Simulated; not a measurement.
Reaction: P2 (phosphanylidynephosphane, SMILES P#P) → P2+ (parent SMILES P#P, doublet) + e-
Each species at its own B3LYP-D3(BJ)/def2-TZVP minimum.

Quantity: adiabatic ionisation energy (electronic), in eV. UHF or UKS for unpaired electrons; spin-orbit terms are left out. CBS(X,Y): correlation extrapolated as X^-3, Hartree-Fock from the larger set (Q,5: extrapolated as (X+1)exp(-9√X)). A bracket is a step between two methods taken in the basis named. The functionals are non-relativistic, so their misses hold any scalar relativity. 'core' is core correlation in cc-pwCVTZ (1s frozen past Ne), 'X2C' scalar relativity in cc-pVTZ-DK, both at CCSD(T). The restricted determinant of P2 (P#P, singlet) is unstable towards broken spin symmetry in at least one set run. The UHF reference of P2+ (parent SMILES P#P, doublet) is spin-contaminated (<S^2> up to 0.43 over the pure value in the sets run). The determinant of P2+ (parent SMILES P#P, doublet) is a minimum of the SCF energy in cc-pV(Q+d)Z, but a saddle point in at least one other set run, where a lower one exists, which strains HF and MP2.

CCSD(T)/CBS(cc-pV(Q+d)Z,cc-pV(5+d)Z) + [CCSDT(Q) - CCSD(T)]/cc-pV(Q+d)Z + [CCSDTQ - CCSDT(Q)]/cc-pV(D+d)Z + core + X2C gives 10.53 eV.

Problem. What does PBE/def2-TZVPD give here, and how do the other levels compare?

Solution. PBE gives 10.35 eV, 0.18 eV below it. Differences of the others: r2SCAN/def2-TZVPD -0.12; B3LYP/def2-TZVPD -0.20; PBE0/def2-TZVPD -0.17; wB97M-V/def2-TZVPD -0.27; CCSD(T)/CBS(cc-pV(Q+d)Z,cc-pV(5+d)Z) + core + X2C 0.05 eV.
